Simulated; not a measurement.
**How the surface energy of the (110) face of fcc Ni moves with the method**

No measured value is used here.

```json
[
 {"level (code)": "PBE", "value (J/m²)": "2.31"},
 {"level (code)": "PBEsol", "value (J/m²)": "2.75"},
 {"level (code)": "r²SCAN", "value (J/m²)": "2.57"}
]
```

Computed faces are unreconstructed. Each level is taken at its own relaxed cell. The program's density-functional and Hartree–Fock values are scalar-relativistic unless marked +SOC, with PAW data made under PBE.

The program is a code for electronic structure.
